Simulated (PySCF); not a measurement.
A species of formula C4H4O2 has this rotational fingerprint, computed with PBE0-D3(BJ)/def2-SVP geometry optimisation, gas phase (PySCF 2.14.0):

| Item | Value |
| --- | --- |
| Rotational constants | A = 9270, B = 2299, C = 1927 MHz |
| Dipole components | \|μa\| = 0.72 D, \|μb\| = 0.82 D, \|μc\| = 0.56 D |
| Inertial defect | -12.07 u·Å² |
| κ | -0.90 |

Task: Which candidate fits, each taken in the one conformer that was computed?
A. `[OH:1][c:2]1[cH:3][cH:4][o:5][cH:6]1` with H–O1–C2–C3 0°
B. `[O:1]=[C:2]([OH:3])[CH:4]1[CH:5]=[CH:6]1` with O1–C2–O3–H 0°, O1–C2–C4–C5 29°
C. `[CH3:1][C:2](=[C:3]=[O:4])[CH:5]=[O:6]` with C1–C2–C5–O6 1°
D. `[CH3:1][O:2][c:3]1[cH:4][c:5]1=[O:6]` with C1–O2–C3–C4 -178°
E. `[CH:1]#[C:2][CH2:3][C:4](=[O:5])[OH:6]` with C2–C3–C4–O5 -150°, C3–C4–O6–H 178° (3-butynoic acid)
F. 2(3H)-furanone (`O=C1CC=CO1`)

Result: E. It is C#CCC(=O)O, an asymmetric top, point group C1. The candidates at the same level (rigid rotor, commonest isotopes):

| SMILES | A (MHz) | B (MHz) | C (MHz) | μa (D) | μb (D) | μc (D) | Δ (u·Å²) | point group | rotor |
| --- | --- | --- | --- | --- | --- | --- | --- | --- | --- |
| C#CCC(=O)O | 9270 | 2299 | 1927 | 0.72 | 0.82 | 0.56 | -12.07 | C1 | asymmetric top |
| O=C(O)C1C=C1 | 8572 | 2835 | 2443 | 0.69 | 1.14 | 0.00 | -30.34 | Cs | asymmetric top |
| CC(=C=O)C=O | 7181 | 2451 | 1848 | 1.94 | 0.87 | 0.04 | -3.19 | – | asymmetric top |
| Oc1ccoc1 | 9294 | 3573 | 2581 | 0.46 | 1.97 | 0.00 | 0.00 | Cs | asymmetric top |
| COc1cc1=O | 7887 | 2667 | 2019 | 3.44 | 1.15 | 0.05 | -3.28 | – | asymmetric top |
| O=C1CC=CO1 | 8373 | 3907 | 2709 | 3.44 | 1.44 | 0.00 | -3.15 | Cs | asymmetric top |

`O=C(O)C1C=C1` has C 27 % too high; `CC(=C=O)C=O` has A 23 % too low; `Oc1ccoc1` has B 55 % too high; `COc1cc1=O` has B 16 % too high; `O=C1CC=CO1` has B 70 % too high. No structure here is proved a minimum.

Timing: 6 timed runs behind this (PBE0-D3(BJ)/def2-SVP geometry optimisation; inputs of 10 atoms) took 15 to 65 s of wall time each (median 31 s), on one thread of Arm Neoverse V1 (where recorded). Some hosts were shared, so the times are rough.
